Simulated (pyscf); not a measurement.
5 gas-phase steps of one pattern: substitution at C on the doublet surface, C–C broken and C–Ge or C–Si or C–Sn formed. Optimised with ωB97X-D3(BJ)/def2-SVP in PySCF. Electronic energies in kcal/mol, from the separated reactants; ΔE‡ and ΔE at ωB97M-D3(BJ)/def2-TZVP. Rows were drawn at random from the steps of this pattern with a verified saddle, stable references and no exit in the data more than 5 kcal/mol lower.

```
row                                                 step     ΔE   ΔE‡
---  ---------------------------------------------------  -----  ----
1    H₃C–CH₃ + Cl–Si•(Cl)–Cl -> H₃C–Si(Cl)(Cl)–Cl + CH₃•   -0.9  39.6
2                H₃C–CH₃ + •H₂Si–Cl → H₃C–SiH₂–Cl + CH₃•   +1.5  43.1
3             H₃C–CH₃ + H₃C–SiH₂• -> H₃C–SiH₂–CH₃ + CH₃•   +2.6  44.9
4                      H₃C–CH₃ + GeH₃• → H₃C–GeH₃ + CH₃•  +15.4  48.6
5                     H₃C–CH₃ + SnH₃• -> H₃C–SnH₃ + CH₃•  +26.4     ?
```

Question: From a straight line through the complete rows, estimate the missing barrier and say how far the line can be trusted.

Answer: Over the 4 complete rows the means are +4.7 (ΔE) and 44.0 (ΔE‡); least squares gives b = 0.47 and a = 41.9 kcal/mol, with residuals of 1.3 kcal/mol (root mean square; largest 1.9, row 1). For row 5: 41.9 + 0.47 × (+26.4) = 54.3 kcal/mol, an extrapolation. The computed barrier is 52.4 kcal/mol, 1.9 under the line. The scatter is small against the spread of the barriers (39.6 to 48.6), so the line catches the trend; but it rests on 4 rows, its slope hangs mostly on row 4, and row 5 lies far outside them, so a miss of a few kcal/mol is to be expected. Each barrier is that of the saddle found. Elements up to Kr have no core potential and no relativistic terms here. Elements past Kr carry the def2 core potentials, without spin-orbit coupling.
